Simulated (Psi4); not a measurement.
**wB97X/def2-TZVP run of BSiH5 (boranylsilane)**

Aim: the energy change on altering one bond length of BSiH5 (boranylsilane) at wB97X/def2-TZVP, from 2 runs. 

The results are computed with Psi4 1.11.

## (1) The system as given

The species is BSiH5 (7 atoms), meant as a singlet with charge 0. SMILES: `B[SiH3]`. The shape is that of a PBE0-D4/def2-TZVP optimisation.

Bond lengths: B1–Si2 2.010 Å, B1–H3 1.196 Å, B1–H4 1.195 Å, Si2–H5 1.492 Å, Si2–H6 1.492 Å, Si2–H7 1.487 Å. Angles: B1–Si2–H5 108.8°, B1–Si2–H6 108.8°, B1–Si2–H7 115.1°, Si2–B1–H3 118.9°, Si2–B1–H4 123.6°, H5–Si2–H6 107.3°, H5–Si2–H7 108.3°, H6–Si2–H7 108.3°, H3–B1–H4 117.5°.

## (2) A single-point energy at wB97X/def2-TZVP

File job.in:

```
memory 2.2 GB

molecule {
  B
  Si 1 R2
  H 1 R3 2 A3
  H 1 R4 3 A4 2 D4
  H 2 R5 1 A5 4 D5
  H 2 R6 5 A6 1 D6
  H 2 R7 6 A7 5 D7

  R2 = 2.009933
  R3 = 1.19642
  A3 = 118.94554
  R4 = 1.194994
  A4 = 117.45115
  D4 = -179.99763
  R5 = 1.492369
  A5 = 108.78924
  D5 = 121.71038
  R6 = 1.492263
  A6 = 107.3331
  D6 = -117.54871
  R7 = 1.487359
  A7 = 108.28026
  D7 = 116.68502
  symmetry c1
  no_reorient
  no_com
}

set basis def2-TZVP
set puream true
set e_convergence 1e-09
set d_convergence 1e-08
set scf_type pk
set dft_radial_points 99
set dft_spherical_points 590

energy_value, wavefunction = energy("wb97x", return_wfn=True)
oeprop(wavefunction, "DIPOLE", "LOWDIN_CHARGES", "QUADRUPOLE", title="WB97X")
```

Launch:

```
psi4 -i job.in -o job.out -n 1
```

job.out:

```text
[...]
  Running in c1 symmetry.
[...]
  Nuclear repulsion =   47.564449245815545
[...]
  Multiplicity = 1
[...]
  Nalpha       = 12
  Nbeta        = 12
[...]
    Number of basis functions: 98
[...]
   @RKS iter   1:  -317.25807986111323   -7.53401e-01   2.98040e-03 ADIIS/DIIS
[...]
   @RKS iter  10:  -317.29955305493718   -5.57066e-12   3.05795e-09 DIIS
[...]
    Orbital Energies [Eh]
    ---------------------
    Doubly Occupied:
       1A    -66.097264     2A     -6.863190     3A     -5.362087
       4A     -3.717516     5A     -3.717327     6A     -3.716231
       7A     -0.684469     8A     -0.598868     9A     -0.478956
      10A     -0.450177    11A     -0.434409    12A     -0.399585
[...]
  @RKS Final Energy:  -317.29955305493718
   => Energetics <=
    Nuclear Repulsion Energy =             47.5644492458155455
    One-Electron Energy =                -531.5449694909548271
    Two-Electron Energy =                 186.2113761119862261
    DFT Exchange-Correlation Energy =     -19.5304089217841295
    Empirical Dispersion Energy =           0.0000000000000000
    VV10 Nonlocal Energy =                  0.0000000000000000
    Total Energy =                       -317.2995530549371779
[...]
 Multipole Moments:
 ------------------------------------------------------------------------------------
     Multipole            Electronic (a.u.)      Nuclear  (a.u.)        Total (a.u.)
 ------------------------------------------------------------------------------------
 L = 1.  Multiply by 2.5417464519 to convert [e a0] to [Debye]
 Dipole X            :         -0.0001017            0.0000434           -0.0000584
 Dipole Y            :         -0.1867694            0.1610882           -0.0256812
 Dipole Z            :         -0.8481505            0.6811895           -0.1669610
 Magnitude           :                                                    0.1689246
 L = 2.  Multiply by 1.3450342976 to convert [e a0^2] to [Debye ang]
 Quadrupole XX       :        -26.7367002           10.3221313          -16.4145689
 Quadrupole XY       :         -0.0000566            0.0000272           -0.0000294
[...]
```

Wall time 26 s (1 thread of Intel Xeon Platinum 8259CL at 2.50GHz (Skylake/Cascade Lake), shared host); peak memory 0.98 GiB.

## (3) The distorted shape: energy and gradient at wB97X/def2-TZVP

File job.json:

```json
{
  "schema_name": "qcschema_input",
  "schema_version": 1,
  "molecule": {
    "schema_name": "qcschema_molecule",
    "schema_version": 2,
    "symbols": ["B", "Si", "H", "H", "H", "H", "H"],
    "geometry": [-0.47440629, -2.39813426, 0.41186959, -0.22439553, 1.33275203, -0.25482579, -2.52060174, -3.34602089, 0.57400809, 1.32007763, -3.74645385, 0.65961268, -1.55684142, 1.91497665, -2.67121858, -1.57120334, 2.71489771, 1.80138521, 2.78640117, 2.49217081, -0.45258941],
    "molecular_charge": 0,
    "molecular_multiplicity": 1,
    "fix_symmetry": "c1"
  },
  "driver": "gradient",
  "model": {
    "method": "wb97x",
    "basis": "def2-TZVP"
  },
  "keywords": {
    "puream": true,
    "e_convergence": 1e-09,
    "d_convergence": 1e-08,
    "scf_type": "pk",
    "dft_radial_points": 99,
    "dft_spherical_points": 590,
    "scf_properties": ["QUADRUPOLE", "LOWDIN_CHARGES", "DIPOLE"]
  }
}
```

Launch:

```
psi4 --qcschema job.json -n 1 --memory 2200MB
```

stdout:

```text
[...]
  Running in c1 symmetry.
[...]
  Nuclear repulsion =   46.820991848183567
[...]
  Multiplicity = 1
[...]
  Nalpha       = 12
  Nbeta        = 12
[...]
    Number of basis functions: 98
[...]
   @RKS iter   1:  -317.24419491071438   -8.04283e-01   2.94880e-03 DIIS/ADIIS
[...]
   @RKS iter  10:  -317.28688185307863   -5.45697e-12   3.15710e-09 DIIS
[...]
    Orbital Energies [Eh]
    ---------------------
    Doubly Occupied:
       1A    -66.113589     2A     -6.866835     3A     -5.375046
       4A     -3.730780     5A     -3.730373     6A     -3.729236
       7A     -0.682541     8A     -0.597012     9A     -0.476621
      10A     -0.454039    11A     -0.419285    12A     -0.400697
[...]
  @RKS Final Energy:  -317.28688185307863
   => Energetics <=
    Nuclear Repulsion Energy =             46.8209918481835672
    One-Electron Energy =                -529.9435896049237726
    Two-Electron Energy =                 185.3296800830562461
    DFT Exchange-Correlation Energy =     -19.4939641793946485
    Empirical Dispersion Energy =           0.0000000000000000
    VV10 Nonlocal Energy =                  0.0000000000000000
    Total Energy =                       -317.2868818530786257
[...]
 Multipole Moments:
 ------------------------------------------------------------------------------------
     Multipole            Electronic (a.u.)      Nuclear  (a.u.)        Total (a.u.)
 ------------------------------------------------------------------------------------
 L = 1.  Multiply by 2.5417464519 to convert [e a0] to [Debye]
 Dipole X            :         -0.1790629            0.0610799           -0.1179830
 Dipole Y            :         -0.9792195            0.7475936           -0.2316259
 Dipole Z            :          0.1747990           -0.1336723            0.0411267
 Magnitude           :                                                    0.2631766
 L = 2.  Multiply by 1.3450342976 to convert [e a0^2] to [Debye ang]
 Quadrupole XX       :        -38.7907431           20.5086046          -18.2821385
 Quadrupole XY       :         -7.0020504            6.6580248           -0.3440256
[...]
  -Total Gradient:
     Atom            X                  Y                   Z
    ------   -----------------  -----------------  -----------------
       1       -0.001896996629     0.001077156707    -0.000193303831
       2       -0.040905229800    -0.019146753735     0.003324960246
       3        0.000041818400    -0.000511228640     0.000089358212
       4        0.000425530817    -0.000138726300     0.000024267541
       5       -0.002296546223    -0.000022207458    -0.001624150366
       6       -0.002290677417     0.000520030802     0.001489549801
       7        0.046925969851     0.018138965527    -0.003096191514
[...]
```

The result, in JSON:

```text
{
 "driver": "gradient",
 "model": {
  "method": "wb97x",
  "basis": "def2-TZVP"
 },
 "success": true,
 "return_result": [-0.0018969966293787242, 0.0010771567066574575, -0.0001933038312035302, -0.04090522980033582, -0.019146753735280235, 0.003324960246301155, 4.1818399893589486e-05, -0.0005112286401389027, 8.93582123051729e-05, 0.000425530817178027, -0.00013872629991559804, 2.426754107725214e-05, -0.0022965462230409156, -2.220745845600905e-05, -0.0016241503662203782, -0.0022906774167087834, 0.0005200308017292363, 0.0014895498012095637, 0.04692596985118666, 0.018138965526898268, -0.003096191513617816],
 "properties": {
  "calcinfo_nbasis": 98,
  "calcinfo_nmo": 98,
  "calcinfo_nalpha": 12,
  "calcinfo_nbeta": 12,
  "calcinfo_natom": 7,
  "nuclear_repulsion_energy": 46.82099184818357,
  "return_energy": -317.2868818530786,
  "return_gradient": [-0.0018969966293787242, 0.0010771567066574575, -0.0001933038312035302, -0.04090522980033582, -0.019146753735280235, 0.003324960246301155, 4.1818399893589486e-05, -0.0005112286401389027, 8.93582123051729e-05, 0.000425530817178027, -0.00013872629991559804, 2.426754107725214e-05, -0.0022965462230409156, -2.220745845600905e-05, -0.0016241503662203782, -0.0022906774167087834, 0.0005200308017292363, 0.0014895498012095637, 0.04692596985118666, 0.018138965526898268, -0.003096191513617816],
  "scf_one_electron_energy": -529.9435896049238,
  "scf_two_electron_energy": 185.32968008305625,
  "scf_xc_energy": -19.49396417939465,
  "scf_dipole_moment": [-0.11798299798998318, -0.2316258742530206, 0.041126653836101534],
  "scf_total_energy": -317.2868818530786,
  "scf_total_gradient": [-0.0018969966293787242, 0.0010771567066574575, -0.0001933038312035302, -0.04090522980033582, -0.019146753735280235, 0.003324960246301155, 4.1818399893589486e-05, -0.0005112286401389027, 8.93582123051729e-05, 0.000425530817178027, -0.00013872629991559804, 2.426754107725214e-05, -0.0022965462230409156, -2.220745845600905e-05, -0.0016241503662203782, -0.0022906774167087834, 0.0005200308017292363, 0.0014895498012095637, 0.04692596985118666, 0.018138965526898268, -0.003096191513617816],
  "scf_iterations": 10
 }
}
```

Wall time 44 s (1 thread of Intel Xeon Platinum 8259CL at 2.50GHz (Skylake/Cascade Lake), shared host); peak memory 0.98 GiB.

## (4) Summary of results

At wB97X/def2-TZVP:

| quantity | value |
| --- | --- |
| first shape: total energy | -317.29955 Eh |
| first shape: dipole moment | 0.43 D |
| first shape: HOMO energy | -10.87 eV |
| first shape: LUMO energy | -0.19 eV |
| first shape: HOMO–LUMO gap | 10.69 eV |
| distorted shape: total energy | -317.28688 Eh |
| distorted shape: dipole moment | 0.67 D |
| distorted shape: HOMO energy | -10.90 eV |
| distorted shape: LUMO energy | -0.25 eV |
| distorted shape: HOMO–LUMO gap | 10.65 eV |
| distorted shape: largest force on an atom | 2.592 eV/Å |
| energy change with the Si2–H7 bond stretched from 1.487 to 1.711 Å | 0.345 eV |

In words: With the Si2–H7 bond stretched from 1.487 to 1.711 Å the energy rises by 0.34 eV (8.0 kcal/mol). The first shape isn't relaxed at this level, so the change isn't measured from a minimum.
